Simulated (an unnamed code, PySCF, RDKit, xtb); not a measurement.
# Which structure has the formula [C2H5O2]+?, part 2 of 2

Task: start from the formula [C2H5O2]+ (charge +1), draw up candidate structures, narrow them down in stages, and characterise the one that lies lowest at 298.15 K.

xtb, the unnamed code and PySCF; isolated molecules. Earlier steps stand in the parts before.

**11. Free energies and the winner**

Energies in kcal/mol from c134a; G adds the thermal terms to the CCSD(T)/def2-TZVP energy. The columns left of the relaxed level are at the tight-binding geometries.

```
label     SMILES     spin  GFN2-xTB  HF/STO-3G  r2SCAN-D4/def2-SVP  r2SCAN-D4/def2-SVP, relaxed  HF/def2-TZVP  MP2/def2-TZVP  CCSD(T)/def2-TZVP     G  share at equilibrium     T1
c134a  C[C+](O)O  singlet       0.0        0.0                 0.0                          0.0           0.0            0.0                0.0   0.0               100.0 %  0.015
c877a   CO[CH+]O  singlet      13.9        4.0                15.6                         15.0          12.1           13.3               12.4  13.1               < 0.1 %  0.016
c877b   CO[CH+]O  singlet      13.7        4.2                16.4                         15.4          12.2           14.0               13.0  13.9               < 0.1 %  0.016
```

Lowest found: c134a, `C[C+](O)O`, a singlet of point group Cs. Bond lengths: C1–C2 1.465 Å, C2–O3 1.284 Å, C2–O4 1.284 Å, C1–H5 1.097 Å, C1–H6 1.098 Å, C1–H7 1.107 Å, O3–H8 0.978 Å, O4–H9 0.978 Å. Some angles: C1–C2–O3 118.1°, C1–C2–O4 118.0°, O3–C2–O4 123.9°, C2–C1–H5 110.6°, C2–C1–H6 110.5°, C2–C1–H7 107.3°, C2–O3–H8 117.3°, C2–O4–H9 117.3°, H5–C1–H6 112.7°, H5–C1–H7 107.8°.

```xyz
9

C     0.2791    0.1601   -1.1924
C     1.2464    0.3890   -0.1167
O     1.9817    1.4402   -0.1792
O     1.2939   -0.4622    0.8439
H     0.6206    0.6290   -2.1240
H     0.0787   -0.9129   -1.3077
H    -0.6680    0.6497   -0.8938
H     2.6028    1.5974    0.5601
H     1.9229   -0.2828    1.5713
```

**12. Density, orbitals and dipole (PBE0/def2-TZVPD)**

The input, input.yaml:

```yaml
crystal:
  periodic: [false, false, false]
  atoms:
    - {symbol: C, position_ang: [0.279068, 0.160119, -1.192418]}
    - {symbol: C, position_ang: [1.246443, 0.389044, -0.116654]}
    - {symbol: O, position_ang: [1.981746, 1.440160, -0.179170]}
    - {symbol: O, position_ang: [1.293930, -0.462225, 0.843881]}
    - {symbol: H, position_ang: [0.620635, 0.628988, -2.124012]}
    - {symbol: H, position_ang: [0.078697, -0.912871, -1.307664]}
    - {symbol: H, position_ang: [-0.668034, 0.649721, -0.893760]}
    - {symbol: H, position_ang: [2.602817, 1.597395, 0.560053]}
    - {symbol: H, position_ang: [1.922880, -0.282811, 1.571278]}
basis:
  gaussian: {orbitals: def2-TZVPD}
total_charge: 1
hamiltonian: {xc: {name: PBE0}}
output: {forces: true, orbitals: {seedname: orbitals}}
```

On the command line:

```
$ dft run input.yaml --threads 2 --pin off --max-ram 4350MiB --events-out events.jsonl --progress --plain --runs-dir runs
```

Standard output (excerpt; [...] marks lines left out):

```text
Warning: RAYON_NUM_THREADS=2 ignored (pool sized by the plan → 2); use --threads N
Functional definition: PBE0
  name "PBE0"
[...]
971 factors; their error is unknown
[...]
mean field -6237.93624566 eV, -229.2399288030 hartree, gradient 3.5e-5 eV, S^2 0.000000; 0 other end points of the search recorded, 0 dependent functions left out
[...]
reference -6237.93627866 eV, -229.2399300157 hartree; 16, 16 occupied and 183, 183 virtual orbitals, 971 factors
Total energy: -6237.93627866 eV, -229.2399300157 hartree
Atom 0 at     0.279068     0.160119    -1.192418 Å, force    -0.143979    -0.024748    -0.141766 eV/Å
Atom 1 at     1.246443     0.389044    -0.116654 Å, force     0.190379     0.067817     0.255080 eV/Å
Atom 2 at     1.981746     1.440160    -0.179170 Å, force    -0.076260    -0.271801     0.174568 eV/Å
Atom 3 at     1.293930    -0.462225     0.843881 Å, force     0.124014     0.282199    -0.123745 eV/Å
Atom 4 at     0.620635     0.628988    -2.124012 Å, force    -0.077388    -0.139509     0.243764 eV/Å
Atom 5 at     0.078697    -0.912871    -1.307664 Å, force     0.071033     0.280915     0.020739 eV/Å
Atom 6 at    -0.668034     0.649721    -0.893760 Å, force     0.238165    -0.106503    -0.044954 eV/Å
Atom 7 at     2.602817     1.597395     0.560053 Å, force    -0.169362    -0.061833    -0.182192 eV/Å
Atom 8 at     1.922880    -0.282811     1.571278 Å, force    -0.156601    -0.026537    -0.201495 eV/Å
Dipole moment:     0.286569     0.094989     0.370368 e Å
```

Run time: 3.9 s. Hardware: 2 threads of Arm Neoverse V1, shared host.

**13. Frequencies after a tight-binding relaxation (GFN2-xTB)**

The input, start.xyz:

```xyz
9
c134a
C      0.279068     0.160119    -1.192418
C      1.246443     0.389044    -0.116654
O      1.981746     1.440160    -0.179170
O      1.293930    -0.462225     0.843881
H      0.620635     0.628988    -2.124012
H      0.078697    -0.912871    -1.307664
H     -0.668034     0.649721    -0.893760
H      2.602817     1.597395     0.560053
H      1.922880    -0.282811     1.571278
```

On the command line:

```
$ xtb start.xyz --gfn 2 --ohess tight --chrg 1
```

Standard output (excerpt; [...] marks lines left out):

```text
* xtb version 6.7.1
[...]
          :  # basis functions                  21          :
[...]
          :  # electrons                        24          :
[...]
          :  Hamiltonian                  GFN2-xTB          :
[...]
          :  net charge                          1          :
          :  unpaired electrons                  0          :
[...]
   *** convergence criteria satisfied after 10 iterations ***
[...]
   *** GEOMETRY OPTIMIZATION CONVERGED AFTER 6 ITERATIONS ***
[...]
   *** convergence criteria satisfied after 3 iterations ***
[...]
         ::                     SUMMARY                     ::
         :::::::::::::::::::::::::::::::::::::::::::::::::::::
         :: total energy             -14.507814405883 Eh    ::
         :: gradient norm              0.000297884316 Eh/a0 ::
         :: HOMO-LUMO gap              5.002328720743 eV    ::
         ::.................................................::
         :: SCC energy               -14.650921653605 Eh    ::
         :: -> isotropic ES            0.134158081061 Eh    ::
         :: -> anisotropic ES         -0.003500151691 Eh    ::
         :: -> anisotropic XC          0.001564376840 Eh    ::
         :: -> dispersion             -0.002576468427 Eh    ::
         :: repulsion energy           0.143107247722 Eh    ::
         :: add. restraining           0.000000000000 Eh    ::
         :: total charge               1.000000000000 e     ::
         :::::::::::::::::::::::::::::::::::::::::::::::::::::
[...]
        12        2.0000           -0.6822844             -18.5659 (HOMO)
        13                         -0.4984523             -13.5636 (LUMO)
[...]
molecular dipole:
                 x           y           z       tot (Debye)
 q only:        2.591       0.870       0.194
   full:        2.900       0.963       0.575       7.902
molecular quadrupole (traceless):
[...]
          | TOTAL ENERGY              -14.507814405883 Eh   |
          | TOTAL ENTHALPY            -14.432321995946 Eh   |
          | TOTAL FREE ENERGY         -14.465455636595 Eh   |
          | GRADIENT NORM               0.000297847221 Eh/α |
[...]
```

**14. Electronic excitations (TD-B3LYP/def2-SVPD)**

An in-house driver calls PySCF's response routines at TD-B3LYP/def2-SVPD; it has no typed input.

Standard output:

```text
coarse grid: 7448 points
cycle   1  E = -229.0784673503  dE =  9.348e-01  |g| = 7.790e-01  |ddm| = 3.916e+00
cycle   2  E = -228.9389312123  dE =  1.395e-01  |g| = 1.189e+00  |ddm| = 2.448e+00
cycle   3  E = -229.1942813125  dE = -2.554e-01  |g| = 9.448e-02  |ddm| = 1.497e+00
cycle   4  E = -229.1960958204  dE = -1.815e-03  |g| = 3.061e-02  |ddm| = 1.440e-01
cycle   5  E = -229.1963157031  dE = -2.199e-04  |g| = 6.232e-03  |ddm| = 4.533e-02
cycle   6  E = -229.1963241245  dE = -8.421e-06  |g| = 8.945e-04  |ddm| = 9.684e-03
final grid: 71696 points
cycle   7  E = -229.2431161781  dE = -2.545e-05  |g| = 3.188e-03  |ddm| = 6.664e-02
cycle   8  E = -229.2431152909  dE =  8.871e-07  |g| = 3.742e-03  |ddm| = 8.948e-03
cycle   9  E = -229.2431186760  dE = -3.385e-06  |g| = 4.958e-04  |ddm| = 4.426e-03
cycle  10  E = -229.2431187152  dE = -3.923e-08  |g| = 1.386e-04  |ddm| = 6.636e-04
cycle  11  E = -229.2431187184  dE = -3.215e-09  |g| = 5.288e-05  |ddm| = 1.663e-04
cycle  12  E = -229.2431187189  dE = -4.997e-10  |g| = 1.373e-05  |ddm| = 5.620e-05
converged SCF energy = -229.2431187189

Static polarisability (au): isotropic 30.787, principal 22.898 32.126 37.337

Singlet excitations
state   eV       nm        f      main configurations
  1   7.6492    162.1   0.00126   H-1->L 0.92
  2   8.2177    150.9   0.00049   H-3->L 0.93
  3   8.2734    149.9   0.19268   H->L 0.95
  4   8.6932    142.6   0.01862   H-4->L 0.96
  5   8.8482    140.1   0.15473   H-2->L 0.91
  6   9.7435    127.2   0.00000   H-2->L+1 0.95
  7   9.9672    124.4   0.00051   H->L+1 0.99
  8  10.0215    123.7   0.00162   H-1->L+1 0.88

Triplet excitations (Tamm-Dancoff, eV): 6.7337 7.1518 7.3173
```

The roots found:

```
excited state  energy (eV)  strength
            1        7.649    0.0013
            2        8.218    0.0005
            3        8.273    0.1927
            4        8.693    0.0186
            5        8.848    0.1547
            6        9.743    0.0000
            7        9.967    0.0005
            8       10.021    0.0016
```

**15. NMR shieldings (GIAO PBE0/pcSseg-1)**

An in-house driver calls PySCF's response routines at GIAO PBE0/pcSseg-1; it has no typed input.

Standard output:

```text
coarse grid: 7448 points
cycle   1  E = -228.9715429738  dE =  9.713e-01  |g| = 7.482e-01  |ddm| = 2.467e+00
cycle   2  E = -228.8823216846  dE =  8.922e-02  |g| = 1.056e+00  |ddm| = 9.345e-01
cycle   3  E = -229.0749727495  dE = -1.927e-01  |g| = 8.318e-02  |ddm| = 5.171e-01
cycle   4  E = -229.0762630873  dE = -1.290e-03  |g| = 2.706e-02  |ddm| = 7.117e-02
cycle   5  E = -229.0764251716  dE = -1.621e-04  |g| = 5.591e-03  |ddm| = 2.072e-02
cycle   6  E = -229.0764317234  dE = -6.552e-06  |g| = 7.201e-04  |ddm| = 3.747e-03
final grid: 71696 points
cycle   7  E = -229.1173912986  dE = -1.480e-05  |g| = 9.101e-03  |ddm| = 1.580e-02
cycle   8  E = -229.1173753857  dE =  1.591e-05  |g| = 1.310e-02  |ddm| = 1.091e-02
cycle   9  E = -229.1174062387  dE = -3.085e-05  |g| = 6.540e-04  |ddm| = 6.433e-03
cycle  10  E = -229.1174063234  dE = -8.468e-08  |g| = 1.069e-04  |ddm| = 4.182e-04
cycle  11  E = -229.1174063261  dE = -2.722e-09  |g| = 1.917e-05  |ddm| = 8.151e-05
cycle  12  E = -229.1174063262  dE = -4.712e-11  |g| = 1.247e-05  |ddm| = 1.757e-05
converged SCF energy = -229.1174063262

GIAO shielding tensors (ppm)
atom      isotropic    diamagn.    paramagn.     s11        s22        s33       span
  0 C      162.404     248.982     -86.578    142.818    155.023    189.371     46.553
  1 C      -17.758     254.082    -271.840    -95.580    -42.137     84.444    180.023
  2 O       85.926     386.818    -300.892    -74.658    126.079    206.356    281.014
  3 O       86.135     393.389    -307.254    -74.603    126.361    206.648    281.252
  4 H       27.906      25.788       2.118     23.759     26.307     33.653      9.894
  5 H       27.898      27.435       0.463     23.765     26.285     33.645      9.880
  6 H       27.662      27.467       0.195     24.535     24.731     33.720      9.184
  7 H       22.902      27.458      -4.557     18.995     19.344     30.366     11.371
  8 H       22.902      28.744      -5.842     18.995     19.342     30.368     11.373
```

Isotropic shieldings, averaged over atoms that the bond graph makes equivalent (absolute, not shifts):

```csv
atoms,shielding (ppm)
C1,162.4
C2,-17.8
"O3, O4",86.0
"H5, H6, H7",27.82
"H8, H9",22.90
```

**16. One electron fewer at the same geometry (PBE0/def2-TZVPD)**

The input, input.yaml:

```yaml
crystal:
  periodic: [false, false, false]
  atoms:
    - symbol: C
      position_ang: [0.279068, 0.160119, -1.192418]
    - symbol: C
      position_ang: [1.246443, 0.389044, -0.116654]
    - symbol: O
      position_ang: [1.981746, 1.440160, -0.179170]
    - symbol: O
      position_ang: [1.293930, -0.462225, 0.843881]
    - symbol: H
      position_ang: [0.620635, 0.628988, -2.124012]
    - symbol: H
      position_ang: [0.078697, -0.912871, -1.307664]
    - symbol: H
      position_ang: [-0.668034, 0.649721, -0.893760]
    - symbol: H
      position_ang: [2.602817, 1.597395, 0.560053]
    - symbol: H
      position_ang: [1.922880, -0.282811, 1.571278]
basis:
  gaussian:
    orbitals: def2-TZVPD
magnetization:
  spin_polarized: true
  initial_magnetization: 1
total_charge: 2
hamiltonian:
  xc: pbe0
```

On the command line:

```
$ dft run input.yaml --threads 2 --pin off --max-ram 4350MiB --events-out events.jsonl --progress --plain --runs-dir runs
```

Standard output:

```text
Warning: RAYON_NUM_THREADS=2 ignored (pool sized by the plan → 2); use --threads N
[... 2 set-up lines as earlier in the session ...]
  parameter a = 0.25
  parameter kappa = 0.804
  parameter beta = 0.06672455060314922
  exchange = (1 - a)*pbe_x(kappa = kappa, mu = beta*pi^2/3) + a*exact_x
  correlation = pbe_c(beta = beta)
971 factors; their error is unknown
mean field evaluation 1: about -6200.8070 eV, gradient 7.3e1 eV
mean field evaluation 2: about -6183.2615 eV, gradient 9.7e1 eV
mean field evaluation 4: about -6215.4920 eV, gradient 2.3e1 eV
mean field evaluation 8: about -6218.1605 eV, gradient 3.4e0 eV
mean field evaluation 16: about -6218.2252 eV, gradient 1.8e0 eV
mean field evaluation 32: about -6218.0330 eV, gradient 6.3e0 eV
mean field -6218.32331229 eV, -228.5191667959 hartree, gradient 9.0e-6 eV, S^2 0.769227; 6 other end points of the search recorded, 0 dependent functions left out
reference -6218.32333968 eV, -228.5191678023 hartree; 16, 15 occupied and 183, 184 virtual orbitals, 971 factors
Total energy: -6218.32333968 eV, -228.5191678023 hartree
```

It took 20 s on 2 threads of Arm Neoverse V1, shared host; peak memory 0.61 GiB.

Difference from the parent: 19.61 eV.

**17. One electron more at the same geometry (PBE0/def2-TZVPD)**

The input, input.yaml:

```yaml
crystal:
  periodic: [false, false, false]
  atoms:
    - {symbol: C, position_ang: [0.279068, 0.160119, -1.192418]}
    - {symbol: C, position_ang: [1.246443, 0.389044, -0.116654]}
    - {symbol: O, position_ang: [1.981746, 1.440160, -0.179170]}
    - {symbol: O, position_ang: [1.293930, -0.462225, 0.843881]}
    - {symbol: H, position_ang: [0.620635, 0.628988, -2.124012]}
    - {symbol: H, position_ang: [0.078697, -0.912871, -1.307664]}
    - {symbol: H, position_ang: [-0.668034, 0.649721, -0.893760]}
    - {symbol: H, position_ang: [2.602817, 1.597395, 0.560053]}
    - {symbol: H, position_ang: [1.922880, -0.282811, 1.571278]}
basis:
  gaussian:
    orbitals: def2-TZVPD
total_charge: 0
hamiltonian:
  xc: pbe0
magnetization:
  spin_polarized: true
  initial_magnetization: 1
scf:
  lower_state_search: "off"
```

On the command line:

```
$ dft run input.yaml --threads 2 --pin off --max-ram 4350MiB --events-out events.jsonl --progress --plain --runs-dir runs
```

Standard output (excerpt; [...] marks lines left out):

```text
Warning: RAYON_NUM_THREADS=2 ignored (pool sized by the plan → 2); use --threads N
[... 2 set-up lines as earlier in the session ...]
[...]
971 factors; their error is unknown
[...]
mean field -6242.96417624 eV, -229.4247018438 hartree, gradient 6.9e-6 eV, S^2 0.754457; 0 other end points of the search recorded, 0 dependent functions left out
reference -6242.96421976 eV, -229.4247034429 hartree; 17, 16 occupied and 182, 183 virtual orbitals, 971 factors
Total energy: -6242.96421976 eV, -229.4247034429 hartree
Checks for a lower state left out: stability, starts, cluster_reference, orbital_swaps, neighbouring_geometries, increment
```

Wall time 4.5 s (2 threads of Arm Neoverse V1, shared host).

Parent less the species with the added electron: 5.03 eV.

**18. The triplet at the same geometry (PBE0/def2-TZVPD)**

input.yaml: that of step 17 with these lines changed.

```diff
@@ -15,9 +15,7 @@
     orbitals: def2-TZVPD
-total_charge: 0
-hamiltonian:
-  xc: pbe0
 magnetization:
   spin_polarized: true
-  initial_magnetization: 1
-scf:
-  lower_state_search: "off"
+  initial_magnetization: 2
+hamiltonian:
+  xc: {name: PBE0}
+total_charge: 1
```

On the command line:

```
$ dft run input.yaml --threads 2 --pin off --max-ram 4350MiB --events-out events.jsonl --progress --plain --runs-dir runs
```

Standard output (excerpt; [...] marks lines left out):

```text
Warning: RAYON_NUM_THREADS=2 ignored (pool sized by the plan → 2); use --threads N
[... 7 set-up lines as earlier in the session ...]
971 factors; their error is unknown
mean field evaluation 1: about -6217.2654 eV, gradient 6.0e1 eV
mean field evaluation 2: about -6191.5922 eV, gradient 9.4e1 eV
mean field evaluation 4: about -6228.6837 eV, gradient 2.2e1 eV
mean field evaluation 8: about -6231.0355 eV, gradient 2.1e0 eV
mean field evaluation 16: about -6231.0529 eV, gradient 1.2e-2 eV
mean field evaluation 32: about -6231.0530 eV, gradient 1.7e-5 eV
mean field evaluation 64: about -6230.9614 eV, gradient 2.5e0 eV
mean field -6231.05295787 eV, -228.9869726422 hartree, gradient 8.3e-6 eV, S^2 2.009776; 8 other end points of the search recorded, 0 dependent functions left out
reference -6231.05299422 eV, -228.9869739781 hartree; 17, 15 occupied and 182, 184 virtual orbitals, 971 factors
Total energy: -6231.05299422 eV, -228.9869739781 hartree
```

Run time: 22 s. Hardware: 2 threads of Arm Neoverse V1, shared host; peak memory 0.62 GiB.

It lies 6.88 eV above the singlet.

**19. Stability of the closed-shell solution (PBE0/def2-SVP)**

The input, input.py:

```python
from pyscf import gto, dft

mol = gto.M(
    atom='''
C    0.279068   0.160119  -1.192418
C    1.246443   0.389044  -0.116654
O    1.981746   1.440160  -0.179170
O    1.293930  -0.462225   0.843881
H    0.620635   0.628988  -2.124012
H    0.078697  -0.912871  -1.307664
H   -0.668034   0.649721  -0.893760
H    2.602817   1.597395   0.560053
H    1.922880  -0.282811   1.571278
''',
    charge=1,
    verbose=3,
    max_memory=3100,
    basis='def2-svp',
)

myscf = dft.RKS(mol)
myscf.xc = 'pbe0'
myscf = myscf.density_fit(auxbasis='def2-universal-jkfit')
myscf.max_cycle = 100
myscf.grids.level = 3
myscf.kernel()
if not myscf.converged:
    myscf = myscf.newton().run(myscf.mo_coeff, myscf.mo_occ)

e_tot = myscf.e_tot
print(f'total energy: {e_tot:.8f} hartree')
mo_i, mo_e, stable_i, stable_e = myscf.stability(internal=True, external=True, return_status=True)
print('stable: internal', stable_i, 'external', stable_e)
```

On the command line:

```
$ OMP_NUM_THREADS=2 python input.py
```

Standard output:

```text
converged SCF energy = -228.975748505213
total energy: -228.97574851 hartree
<class 'pyscf.df.df_jk.DFRKS'> wavefunction is stable in the internal stability analysis
<class 'pyscf.df.df_jk.DFRKS'> wavefunction is stable in the real -> complex stability analysis
<class 'pyscf.df.df_jk.DFRKS'> wavefunction is stable in the RHF/RKS -> UHF/UKS stability analysis
stable: internal True external True
```

**20. Outcome**

The summary covers parts 1 to 2.

| quantity | value |
| --- | --- |
| lowest structure found | C[C+](O)O, singlet, Cs |
| next finalist | CO[CH+]O, singlet, 13.1 kcal/mol higher in G |
| share at equilibrium, among the finalists | 100.0 % |
| funnel | 19 starts, 17 minima at GFN2-xTB, 11 screening runs, 3 relaxed, 3 ranked |
| harmonic wavenumbers, lowest and highest (r2SCAN-D4/def2-SVP) | 55 and 3695 cm⁻¹ |
| rotational constants, same geometry | 0.3595, 0.3111, 0.1721 cm⁻¹ |
| HOMO energy (PBE0/def2-TZVPD) | -17.04 eV |
| LUMO energy (PBE0/def2-TZVPD) | -7.39 eV |
| HOMO–LUMO gap (PBE0/def2-TZVPD) | 9.65 eV |
| lowest excitation (TD-B3LYP/def2-SVPD) | 7.65 eV (f = 0.001) |
| strongest of the states computed, same level | 8.27 eV (f = 0.193) |
| lowest triplet excitation, same level, Tamm-Dancoff | 6.73 eV |
| vertical ionisation energy | 19.61 eV |
| vertical recombination energy (electron added) | 5.03 eV |
| vertical triplet less singlet | +6.88 eV |

What this shows: The search ends on `C[C+](O)O`. Among the finalists first place is clear (13.1 kcal/mol); structures outside the list aren't covered. GFN2-xTB, HF/STO-3G, r2SCAN-D4/def2-SVP, r2SCAN-D4/def2-SVP, relaxed, HF/def2-TZVP and MP2/def2-TZVP already put its bonding pattern lowest among the structures in one piece. 2 minima inside the window were never screened. Lowest found is not proven lowest: the search is finite, and each finalist counts with one conformer. Patterns outside the rules of the enumeration were met only by chance.
